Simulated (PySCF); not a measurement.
Isomers of C5H7N, one GFN2-xTB conformer each. Single-point energies are computed at PBE0/pcSseg-1 (PySCF, gas phase, no added dispersion term), electronic only.

```tsv
SMILES	GFN2-xTB relative energy (kJ/mol)
Cn1cccc1	0.0
C=N[C@H]1CC1=C	246.1
C#CC/C=N\C	252.2
C=N[C@]12C[C@H]1C2	256.0
[H]/N=C/CC#CC	243.7
C=CC(=N)C=C	241.1
```

Conformers: `[CH2:1]=[N:2][C@H:3]1[CH2:4][C:5]1=[CH2:6]` with C1–N2–C3–C4 152°; `[CH:1]#[C:2][CH2:3]/[CH:4]=[N:5]\[CH3:6]` with C2–C3–C4–N5 180°; `[CH2:1]=[N:2][C@:3]12[CH2:4][C@H:5]1[CH2:6]2` with C1–N2–C3–C4 -177°; `[H]/[N:6]=[CH:5]/[CH2:4][C:3]#[C:2][CH3:1]` with C3–C4–C5–N6 130°; `[CH2:1]=[CH:2][C:3](=[NH:4])[CH:5]=[CH2:6]` with C1–C2–C3–N4 0°, C2–C3–C5–C6 180°.

Problem. What does PBE0/pcSseg-1 give for the same structures?

Solution. 
```tsv
SMILES	PBE0/pcSseg-1 E (Eh)	PBE0/pcSseg-1 (kJ/mol)	GFN2-xTB (kJ/mol)	point group
Cn1cccc1	-249.15252	0.0	0.0	Cs
C=CC(=N)C=C	-249.09469	151.8	241.1	Cs
[H]/N=C/CC#CC	-249.07806	195.5	243.7	C1
C=N[C@H]1CC1=C	-249.06299	235.1	246.1	C1
C#CC/C=N\C	-249.05786	248.5	252.2	–
C=N[C@]12C[C@H]1C2	-249.05691	251.0	256.0	C1
```

Both levels put the same isomer lowest; measured from each level's own lowest isomer, the values differ by up to 89.3 kJ/mol (C=CC(=N)C=C: 241.1 against 151.8). As drawn, the lowest has an aromatic ring, which the highest lacks; the highest has a three-membered ring and a C=N bond, which the lowest lacks. Neighbours about 10 kJ/mol apart or less (C#CC/C=N\C and C=N[C@]12C[C@H]1C2) can change places with a better method, another conformer or zero-point energy.

Problem. Which frontier levels, dipoles and rotational constants go with these structures?

Solution. 
| SMILES | HOMO (eV, PBE0/pcSseg-1) | LUMO (eV) | dipole (D) | A, B, C (MHz) |
| --- | --- | --- | --- | --- |
| Cn1cccc1 | -6.02 | 1.06 | 2.29 | 8909, 3613, 2613 |
| C=CC(=N)C=C | -7.26 | -1.91 | 1.96 | 9953, 2279, 1854 |
| [H]/N=C/CC#CC | -7.20 | -0.04 | 2.06 | 14350, 1413, 1341 |
| C=N[C@H]1CC1=C | -7.29 | -0.34 | 1.33 | 8254, 2462, 2063 |
| C#CC/C=N\C | -6.99 | -0.17 | 1.79 | 16353, 1630, 1510 |
| C=N[C@]12C[C@H]1C2 | -6.71 | -0.52 | 1.38 | 8307, 3103, 2577 |

Run times: 6 timed runs behind this (PBE0/pcSseg-1 NMR shielding; inputs of 13 atoms) needed 11 to 19 s of wall time each (median 13 s), on one thread of Arm Neoverse V1 (where recorded). Some hosts were shared, so the times are rough.
